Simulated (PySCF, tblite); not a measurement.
# C₂H₅FO, a complex of two parts: NMR shifts, interaction energy, infrared bands, spin-spin couplings and electronic excitations, part 3 of 3

tblite 0.8.0 and PySCF 2.14.0. Atoms count from 0, parts from 1.

## 8. J couplings: B3LYP/pcJ-1

The job: settings as JSON, then the geometry in Å.

```
{"job": {"kind": "j", "xc": "B3LYP", "basis": "pcJ-1"}, "charge": 0, "multiplicity": 1, "parts": [{"atoms": "0-4", "charge": 0, "multiplicity": 1}, {"atoms": "5-8", "charge": 0, "multiplicity": 1}]}
C     -0.026508     0.167440     0.031885
F      1.288710    -0.248223     0.147803
H     -0.489375     0.151273     1.027731
H     -0.034833     1.186372    -0.377352
H     -0.557351    -0.522871    -0.637059
C      1.084861    -3.026272     0.126010
O     -0.091993    -3.116894    -0.092012
H      1.837099    -2.994456    -0.695651
H      1.492507    -2.974690     1.161992
```

Method: B3LYP/pcJ-1 indirect spin-spin coupling, non-relativistic, gas phase.

What it wrote:

```text
coarse grid: 7448 points
cycle   1  E = -254.0846896941  dE =  1.878e-01  |g| = 8.618e-01  |ddm| = 2.092e+00
cycle   2  E = -253.5977515197  dE =  4.869e-01  |g| = 1.813e+00  |ddm| = 1.831e+00
cycle   3  E = -254.2107204661  dE = -6.130e-01  |g| = 1.909e-01  |ddm| = 1.441e+00
cycle   4  E = -254.2155631058  dE = -4.843e-03  |g| = 1.026e-01  |ddm| = 1.406e-01
cycle   5  E = -254.2170152975  dE = -1.452e-03  |g| = 1.583e-02  |ddm| = 4.593e-02
cycle   6  E = -254.2170625451  dE = -4.725e-05  |g| = 5.108e-03  |ddm| = 1.009e-02
cycle   7  E = -254.2170676977  dE = -5.153e-06  |g| = 9.527e-04  |ddm| = 3.649e-03
final grid: 72088 points
cycle   8  E = -254.2600606181  dE = -1.050e-04  |g| = 7.553e-03  |ddm| = 1.057e-02
cycle   9  E = -254.2600421995  dE =  1.842e-05  |g| = 1.274e-02  |ddm| = 8.862e-03
cycle  10  E = -254.2600697918  dE = -2.759e-05  |g| = 2.008e-03  |ddm| = 6.446e-03
cycle  11  E = -254.2600704942  dE = -7.025e-07  |g| = 6.154e-04  |ddm| = 1.383e-03
cycle  12  E = -254.2600705452  dE = -5.094e-08  |g| = 2.097e-04  |ddm| = 3.354e-04
cycle  13  E = -254.2600705526  dE = -7.400e-09  |g| = 1.443e-05  |ddm| = 1.198e-04
cycle  14  E = -254.2600705526  dE = -3.644e-11  |g| = 4.012e-06  |ddm| = 1.391e-05
converged SCF energy = -254.2600705526

Indirect spin-spin couplings (Hz)
  i      j    bonds     total        FC       PSO       DSO        SD
  0 C    1 F    1   -222.145  -279.344    33.448     0.497    23.254
  0 C    2 H    1    154.790   153.987    -0.122     0.706     0.219
  0 C    3 H    1    154.035   153.231    -0.100     0.688     0.216
  0 C    4 H    1    158.183   157.391    -0.204     0.732     0.264
  0 C    6 O   99     -0.964    -0.866    -0.101    -0.011     0.014
  1 F    2 H    2     51.925    44.363    12.269    -1.575    -3.132
  1 F    3 H    2     55.370    47.439    12.744    -1.617    -3.195
  1 F    4 H    2     48.357    40.559    12.365    -1.484    -3.083
  1 F    5 C   99      9.228     8.628     0.675     0.259    -0.334
  1 F    6 O   99     -7.135    -1.571    -2.696     0.014    -2.883
  1 F    7 H   99      4.027     4.646    -1.229     0.506     0.104
  1 F    8 H   99      3.933     4.582    -1.302     0.500     0.152
  2 H    3 H    2     -8.862    -9.102     2.731    -2.798     0.305
  2 H    4 H    2    -10.182   -10.481     2.560    -2.589     0.328
  2 H    6 O   99     -0.174     0.037    -0.223    -0.020     0.031
  3 H    4 H    2     -9.005    -9.258     2.690    -2.740     0.303
  3 H    6 O   99     -0.461    -0.310    -0.276     0.132    -0.007
  3 H    7 H   99     -0.184    -0.076     0.907    -1.013    -0.001
  3 H    8 H   99     -0.204    -0.094     1.148    -1.259     0.000
  4 H    5 C   99      0.316     0.078    -0.003     0.074     0.168
  4 H    6 O   99     -0.627    -0.280    -0.300    -0.213     0.166
  4 H    8 H   99     -0.159    -0.060     0.512    -0.615     0.004
  5 C    6 O    1     32.636    12.699    22.507    -0.015    -2.554
  5 C    7 H    1    184.994   184.716    -0.933     0.747     0.464
  5 C    8 H    1    184.905   184.633    -0.938     0.749     0.462
  6 O    7 H    2     -2.827    -5.861     3.286     0.450    -0.702
  6 O    8 H    2     -2.911    -5.959     3.291     0.449    -0.692
  7 H    8 H    2     43.792    43.490     3.015    -2.989     0.276

== part 1 alone, relaxed ==
coarse grid: 4032 points
cycle   1  E = -139.6989792707  dE = -1.353e-02  |g| = 4.448e-01  |ddm| = 1.452e+00
cycle   2  E = -139.6693391294  dE =  2.964e-02  |g| = 6.601e-01  |ddm| = 5.785e-01
cycle   3  E = -139.7285532558  dE = -5.921e-02  |g| = 3.753e-02  |ddm| = 3.333e-01
cycle   4  E = -139.7287558295  dE = -2.026e-04  |g| = 1.810e-02  |ddm| = 2.858e-02
cycle   5  E = -139.7288281338  dE = -7.230e-05  |g| = 3.374e-03  |ddm| = 1.210e-02
cycle   6  E = -139.7288303054  dE = -2.172e-06  |g| = 1.873e-04  |ddm| = 1.982e-03
final grid: 38928 points
cycle   7  E = -139.7466845550  dE = -5.414e-05  |g| = 4.937e-03  |ddm| = 7.167e-03
cycle   8  E = -139.7466806716  dE =  3.883e-06  |g| = 7.006e-03  |ddm| = 5.432e-03
cycle   9  E = -139.7466891428  dE = -8.471e-06  |g| = 5.702e-04  |ddm| = 3.088e-03
cycle  10  E = -139.7466891877  dE = -4.495e-08  |g| = 2.571e-04  |ddm| = 4.878e-04
cycle  11  E = -139.7466891989  dE = -1.117e-08  |g| = 1.130e-05  |ddm| = 1.440e-04
cycle  12  E = -139.7466891989  dE = -1.705e-11  |g| = 1.055e-06  |ddm| = 5.575e-06
converged SCF energy = -139.7466891989

Indirect spin-spin couplings (Hz)
  i      j    bonds     total        FC       PSO       DSO        SD
  0 C    1 F    1   -233.081  -287.194    31.401     0.415    22.296
  0 C    2 H    1    153.591   152.758    -0.032     0.653     0.211
  0 C    3 H    1    153.585   152.752    -0.032     0.653     0.211
  0 C    4 H    1    153.589   152.756    -0.032     0.653     0.211
  1 F    2 H    2     52.481    44.637    12.897    -1.859    -3.194
  1 F    3 H    2     52.472    44.628    12.896    -1.859    -3.193
  1 F    4 H    2     52.473    44.629    12.896    -1.859    -3.194
  2 H    3 H    2     -9.230    -9.461     2.807    -2.888     0.312
  2 H    4 H    2     -9.228    -9.459     2.808    -2.888     0.312
  3 H    4 H    2     -9.229    -9.460     2.807    -2.888     0.312

== part 2 alone, relaxed ==
coarse grid: 3416 points
cycle   1  E = -114.3712094821  dE =  2.096e-01  |g| = 7.606e-01  |ddm| = 1.508e+00
cycle   2  E = -113.8652367433  dE =  5.060e-01  |g| = 1.766e+00  |ddm| = 1.879e+00
cycle   3  E = -114.4819062560  dE = -6.167e-01  |g| = 5.045e-02  |ddm| = 1.486e+00
cycle   4  E = -114.4822592048  dE = -3.529e-04  |g| = 3.515e-02  |ddm| = 5.860e-02
cycle   5  E = -114.4825305443  dE = -2.713e-04  |g| = 7.039e-03  |ddm| = 2.285e-02
cycle   6  E = -114.4825401333  dE = -9.589e-06  |g| = 1.393e-03  |ddm| = 5.696e-03
final grid: 33160 points
cycle   7  E = -114.5083327715  dE = -4.613e-05  |g| = 6.582e-03  |ddm| = 6.256e-03
cycle   8  E = -114.5083058714  dE =  2.690e-05  |g| = 1.377e-02  |ddm| = 9.069e-03
cycle   9  E = -114.5083398398  dE = -3.397e-05  |g| = 7.583e-04  |ddm| = 7.060e-03
cycle  10  E = -114.5083399422  dE = -1.024e-07  |g| = 2.630e-04  |ddm| = 7.652e-04
cycle  11  E = -114.5083399575  dE = -1.531e-08  |g| = 1.966e-05  |ddm| = 1.894e-04
cycle  12  E = -114.5083399576  dE = -8.438e-11  |g| = 1.330e-06  |ddm| = 1.819e-05
converged SCF energy = -114.5083399576

Indirect spin-spin couplings (Hz)
  i      j    bonds     total        FC       PSO       DSO        SD
  0 C    1 O    1     33.134    13.003    22.868     0.001    -2.738
  0 C    2 H    1    182.486   182.213    -0.794     0.644     0.424
  0 C    3 H    1    182.319   182.044    -0.791     0.644     0.423
  1 O    2 H    2     -2.592    -5.754     3.443     0.493    -0.774
  1 O    3 H    2     -2.610    -5.770     3.445     0.492    -0.777
  2 H    3 H    2     45.417    45.203     3.262    -3.306     0.258
```

Wall time 23 s (1 thread of Arm Neoverse V2, shared host); peak memory 0.73 GiB.

Beyond four bonds or across contacts, the largest of 1 Hz or more: F1–C5 9.2 Hz, F1–O6 -7.1 Hz, F1–H7 4.0 Hz, F1–H8 3.9 Hz.

A choice of the couplings up to four bonds, sorted by the number of bonds; isotopes 13C, 19F, 1H, 17O:

```
 pair  bonds  J (Hz)  Fermi contact (Hz)
C0–F1      1  -222.1              -279.3
C5–H7      1   185.0               184.7
C5–H8      1   184.9               184.6
C0–H4      1   158.2               157.4
C0–H2      1   154.8               154.0
C0–H3      1   154.0               153.2
C5–O6      1    32.6                12.7
F1–H3      2    55.4                47.4
F1–H2      2    51.9                44.4
F1–H4      2    48.4                40.6
H7–H8      2    43.8                43.5
H2–H4      2   -10.2               -10.5
H3–H4      2    -9.0                -9.3
H2–H3      2    -8.9                -9.1
O6–H8      2    -2.9                -6.0
O6–H7      2    -2.8                -5.9
```

Quadrupole couplings from the field gradients of the same density:

```
atom  isotope  eQq/h (MHz)     η
  O6      17O         12.9  0.63
```

What binding changes (parts relaxed alone, same level, their own basis):

```
 pair  alone (Hz)  in the cluster  change (Hz)
C0–F1      -233.1          -222.1        +10.9
C0–H4       153.6           158.2         +4.6
F1–H4        52.5            48.4         -4.1
F1–H3        52.5            55.4         +2.9
C5–H8       182.3           184.9         +2.6
C5–H7       182.5           185.0         +2.5
```

## 9. Excited states and response: CAM-B3LYP/def2-SVPD

The job: settings as JSON, then the geometry in Å.

```
{"job": {"kind": "uv", "xc": "CAM-B3LYP", "basis": "def2-SVPD", "nstates": 6, "ntriplets": 2}, "charge": 0, "multiplicity": 1, "parts": [{"atoms": "0-4", "charge": 0, "multiplicity": 1}, {"atoms": "5-8", "charge": 0, "multiplicity": 1}]}
C     -0.026508     0.167440     0.031885
F      1.288710    -0.248223     0.147803
H     -0.489375     0.151273     1.027731
H     -0.034833     1.186372    -0.377352
H     -0.557351    -0.522871    -0.637059
C      1.084861    -3.026272     0.126010
O     -0.091993    -3.116894    -0.092012
H      1.837099    -2.994456    -0.695651
H      1.492507    -2.974690     1.161992
```

Level: TDDFT CAM-B3LYP/def2-SVPD, vertical, gas phase, core orbitals frozen in the response.

What it wrote:

```text
coarse grid: 7448 points
cycle   1  E = -253.7976111315  dE =  1.786e-01  |g| = 8.184e-01  |ddm| = 3.163e+00
cycle   2  E = -253.5793547378  dE =  2.183e-01  |g| = 1.384e+00  |ddm| = 1.388e+00
cycle   3  E = -253.9312727002  dE = -3.519e-01  |g| = 9.258e-02  |ddm| = 8.707e-01
cycle   4  E = -253.9321365462  dE = -8.638e-04  |g| = 6.331e-02  |ddm| = 8.953e-02
cycle   5  E = -253.9327861591  dE = -6.496e-04  |g| = 7.599e-03  |ddm| = 4.028e-02
cycle   6  E = -253.9327985271  dE = -1.237e-05  |g| = 2.298e-03  |ddm| = 8.041e-03
cycle   7  E = -253.9327998186  dE = -1.292e-06  |g| = 7.734e-04  |ddm| = 2.816e-03
final grid: 72088 points
cycle   8  E = -253.9779954449  dE = -1.502e-05  |g| = 3.785e-03  |ddm| = 2.635e-02
cycle   9  E = -253.9779940126  dE =  1.432e-06  |g| = 4.937e-03  |ddm| = 6.869e-03
cycle  10  E = -253.9779980456  dE = -4.033e-06  |g| = 4.322e-04  |ddm| = 3.072e-03
cycle  11  E = -253.9779980769  dE = -3.128e-08  |g| = 2.168e-04  |ddm| = 4.561e-04
cycle  12  E = -253.9779980848  dE = -7.929e-09  |g| = 6.475e-05  |ddm| = 1.743e-04
cycle  13  E = -253.9779980857  dE = -9.000e-10  |g| = 1.035e-05  |ddm| = 6.761e-05
converged SCF energy = -253.9779980857

Static polarisability (au): isotropic 33.898, principal 32.188 32.394 37.113

Singlet excitations
state   eV       nm        f      main configurations
  1   4.1080    301.8   0.00003   H->L 0.98
  2   7.4465    166.5   0.02094   H->L+1 0.76, H->L+2 0.17
  3   8.4191    147.3   0.03921   H->L+2 0.62, H->L+5 0.23
  4   8.6681    143.0   0.01522   H-1->L 0.91
  5   8.7048    142.4   0.08197   H->L+4 0.89
  6   8.8030    140.8   0.02829   H-2->L 0.90

Triplet excitations (Tamm-Dancoff, eV): 3.4632 6.0501

== part 1 alone, relaxed ==
coarse grid: 4032 points
cycle   1  E = -139.5481269642  dE = -1.301e-02  |g| = 4.066e-01  |ddm| = 2.199e+00
cycle   2  E = -139.5355767906  dE =  1.255e-02  |g| = 5.215e-01  |ddm| = 6.325e-01
cycle   3  E = -139.5775005269  dE = -4.192e-02  |g| = 2.460e-02  |ddm| = 3.060e-01
cycle   4  E = -139.5775896374  dE = -8.911e-05  |g| = 5.608e-03  |ddm| = 2.242e-02
cycle   5  E = -139.5775956077  dE = -5.970e-06  |g| = 2.362e-03  |ddm| = 9.381e-03
final grid: 38928 points
cycle   6  E = -139.5972137047  dE = -1.045e-05  |g| = 4.336e-03  |ddm| = 1.736e-02
cycle   7  E = -139.5972139279  dE = -2.232e-07  |g| = 4.508e-03  |ddm| = 9.140e-03
cycle   8  E = -139.5972177965  dE = -3.869e-06  |g| = 5.748e-04  |ddm| = 3.789e-03
cycle   9  E = -139.5972178524  dE = -5.595e-08  |g| = 6.252e-05  |ddm| = 4.452e-04
cycle  10  E = -139.5972178532  dE = -7.270e-10  |g| = 7.278e-06  |ddm| = 5.971e-05
converged SCF energy = -139.5972178532

Static polarisability (au): isotropic 16.834, principal 16.461 16.461 17.579

Singlet excitations
state   eV       nm        f      main configurations
  1   9.3161    133.1   0.02160   H->L 0.47, H-1->L 0.36, H->L+1 0.09
  2   9.3161    133.1   0.02160   H-1->L 0.47, H->L 0.36, H-1->L+1 0.09
  3   9.9875    124.1   0.02880   H->L+1 0.50, H-1->L+1 0.30, H->L 0.10
  4   9.9875    124.1   0.02880   H-1->L+1 0.50, H->L+1 0.30, H-1->L 0.10
  5  11.3932    108.8   0.04098   H->L+2 0.32, H-1->L+3 0.32, H->L+3 0.17
  6  11.3932    108.8   0.04099   H-1->L+2 0.32, H->L+3 0.32, H->L+2 0.17

Triplet excitations (Tamm-Dancoff, eV): 8.9809 8.9809

== part 2 alone, relaxed ==
coarse grid: 3416 points
cycle   1  E = -114.2370374919  dE =  1.952e-01  |g| = 7.273e-01  |ddm| = 2.150e+00
cycle   2  E = -114.0095774720  dE =  2.275e-01  |g| = 1.338e+00  |ddm| = 1.256e+00
cycle   3  E = -114.3498474483  dE = -3.403e-01  |g| = 3.194e-02  |ddm| = 8.216e-01
cycle   4  E = -114.3500678702  dE = -2.204e-04  |g| = 1.233e-02  |ddm| = 3.934e-02
cycle   5  E = -114.3501001760  dE = -3.231e-05  |g| = 3.829e-03  |ddm| = 1.252e-02
cycle   6  E = -114.3501037954  dE = -3.619e-06  |g| = 1.070e-03  |ddm| = 4.341e-03
final grid: 33160 points
cycle   7  E = -114.3762802613  dE = -4.981e-06  |g| = 2.675e-03  |ddm| = 1.587e-02
cycle   8  E = -114.3762780961  dE =  2.165e-06  |g| = 4.436e-03  |ddm| = 4.359e-03
cycle   9  E = -114.3762816359  dE = -3.540e-06  |g| = 8.128e-05  |ddm| = 2.544e-03
cycle  10  E = -114.3762816386  dE = -2.680e-09  |g| = 4.679e-05  |ddm| = 1.507e-04
cycle  11  E = -114.3762816392  dE = -5.761e-10  |g| = 1.275e-05  |ddm| = 5.845e-05
converged SCF energy = -114.3762816392

Static polarisability (au): isotropic 17.442, principal 12.755 17.604 21.968

Singlet excitations
state   eV       nm        f      main configurations
  1   3.9878    310.9   0.00000   H->L 0.99
  2   7.4529    166.4   0.02874   H->L+1 0.97
  3   8.8916    139.4   0.06049   H->L+3 0.94
  4   9.0102    137.6   0.10715   H->L+2 0.99
  5   9.2101    134.6   0.00031   H-2->L 0.98
  6   9.5343    130.0   0.00000   H->L+4 0.99

Triplet excitations (Tamm-Dancoff, eV): 3.3243 5.9679
```

Wall time 11 s (1 thread of Arm Neoverse V2, shared host); peak memory 0.58 GiB.

Frontier orbitals and where they lie:

```
orbital      eV                      atoms
 HOMO−3  -12.83           O6 61 %, C5 30 %
 HOMO−2  -11.62  F1 50 %, C0 25 %, H3 15 %
 HOMO−1  -11.58  F1 49 %, C0 26 %, H4 12 %
   HOMO   -9.19   O6 62 %, C5 20 %, H7 9 %
   LUMO    0.12   C5 45 %, O6 35 %, H8 8 %
 LUMO+1    1.38   C0 30 %, C5 23 %, H8 8 %
 LUMO+2    1.88  C0 16 %, C5 15 %, H3 13 %
```

With each of the 6 states as a Gaussian band of 0.4 eV half-width at 1/e, the curve within the window shown has maxima at 166 nm (ε 850), 143 nm (ε 6,000) L/(mol cm). Beyond the last state computed it falls off for lack of states. The curve at chosen wavelengths:

(nm, ε (L/mol/cm)): (136, 2159), (145, 5541), (153, 1325), (162, 706), (171, 653), (179, 149), (188, 8), (197, 0), (205, 0), (214, 0), (223, 0), (231, 0), (240, 0), (249, 0), (258, 0), (266, 0), (275, 0), (284, 1), (292, 1), (301, 1), (310, 1), (318, 1), (327, 1), (336, 0), (344, 0), (353, 0)

Further results of this job:

```
           property  computed
  dipole moment (D)      1.15
polarisability (Å³)      5.02
 HOMO–LUMO gap (eV)      9.31
      −ε(HOMO) (eV)      9.19
```

Against the parts alone, each relaxed by itself:

```
part  S1 alone (eV)      f  α alone (Å³)
   1           9.32  0.022          2.49
   2           3.99  0.000          2.58
```

## 10. Side by side

Energies in kcal/mol, with wall time:

```
                    run  counterpoise  BSSE  electrostatic  Pauli  orbital  dispersion  time
wB97M-D3(BJ)/def2-TZVPD         -2.80  0.06          -3.79   3.10    -1.04       -1.13  32 s
 PBE0-D3(BJ)/def2-TZVPD         -2.74  0.06          -3.56   2.74    -1.13       -0.84  16 s
```

## 11. Results

This closing draws on all 3 parts.

```
                                                   quantity                                                                                   value
                                  binding energy (GFN2-xTB)                                                                          -2.63 kcal/mol
                                                point group                                                                                      C1
                       rotational constants (main isotopes)                                                                   15.22, 3.32, 2.83 GHz
                      shieldings of C, H, F (PBE0/pcSseg-2)  C5 -21.9, C0 110.0, H8 21.4, H7 21.4, H3 27.2, H4 27.2, H2 27.4, F1 467.2 ppm and more
                            largest proton shift on binding                                                                           H2, -0.37 ppm
 interaction energy, counterpoise (wB97M-D3(BJ)/def2-TZVPD)                                                                          -2.80 kcal/mol
                                        superposition error                                                                           0.06 kcal/mol
                          binding energy (with deformation)                                                                          -2.86 kcal/mol
     strongest single infrared mode (PBE0-D3(BJ)/def2-SVPD)                                                                               1866 cm⁻¹
                largest coupling of the table (B3LYP/pcJ-1)                                                                1J(C,F) C0–F1, -222.1 Hz
                       lowest singlet (CAM-B3LYP/def2-SVPD)                                                             4.11 eV (302 nm), f = 0.000
                   brightest single state of those computed                                                             state 5, 8.70 eV, f = 0.082
                                             lowest triplet                                                                                 3.46 eV
range of the interaction energy over the runs of this table                                                                 -2.80 to -2.74 kcal/mol
```

What this shows: In the structure that the search hands on, at its xTB geometry, the leading contact, judged by the atoms' radii, is F1···C5 (inside the van der Waals sum, 2.75 Å). A later relaxation moves these distances. The start of the PBE0/def2-SVPD relaxation was shaken at random by about 0.01 Å, so part of the energy gained, and of the first lengths quoted, undoes that. Over 7 steps the energy fell by 0.081 eV; of the close pairs, C0–F1 changed most, 1.338 to 1.384 Å. Hydrogens of an XH3 group are listed apart at this fixed geometry; free rotation makes them one line at their mean. At PBE0/pcSseg-2: The largest span, 1529 ppm, is at O6, where the paramagnetic term is -794 ppm. On binding (GIAO PBE0/pcSseg-2 NMR shielding, non-relativistic, gas phase), H2 moves most among the protons, 0.37 ppm upfield. A part with a negative deformation was relaxed at another level. At PBE0-D3(BJ)/def2-SVPD the lowest mode is imaginary (29i cm⁻¹), so the geometry is not a minimum there. The interaction energy runs from -2.80 (wB97M-D3(BJ)/def2-TZVPD) to -2.74 kcal/mol (PBE0-D3(BJ)/def2-TZVPD).
